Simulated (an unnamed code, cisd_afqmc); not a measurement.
Species: H2O2, charge 0, singlet. H2O2 (hydrogen peroxide, SMILES OO).
wB97X-D3(BJ)/def2-SVP geometry:
```
O
H 1 0.9684
O 1 1.4227 2 101.07
H 3 0.9684 1 101.07 2 -117.69
```
Charge 0, spin multiplicity 1.

Total energies in cc-pVDZ, 14 correlated electrons, 2 frozen orbitals. UHF or UKS for unpaired electrons; spin-orbit terms are left out. Correlated methods leave the cores frozen. No relativity. The Monte Carlo rows (phaseless AFQMC, CISD trial, step 0.005/hartree) carry one-sigma bars that omit the constraint's bias. Outlying blocks are dropped, and bars are widened where a walk drifts. Over all cases where full CI ran beside it in this data, AFQMC minus full CI had a median of +0.1 mEh and passed +0.4 mEh in a tenth of the cases.

```json
[
 {"method": "HF", "program": "unnamed code", "energy (Eh)": "-150.78534", "minus AFQMC/CISD (mEh)": "408.7 ± 0.2"},
 {"method": "MP2", "program": "unnamed code", "energy (Eh)": "-151.16993", "minus AFQMC/CISD (mEh)": "24.1 ± 0.2"},
 {"method": "CCSD", "program": "unnamed code", "energy (Eh)": "-151.18416", "minus AFQMC/CISD (mEh)": "9.8 ± 0.2"},
 {"method": "CCSD(T)", "program": "unnamed code", "energy (Eh)": "-151.19298", "minus AFQMC/CISD (mEh)": "1.0 ± 0.2"},
 {"method": "AFQMC/CISD", "program": "cisd_afqmc", "energy (Eh)": "-151.1940 ± 0.0002", "minus AFQMC/CISD (mEh)": "0.0"}
]
```

The unnamed code is an electronic-structure program.
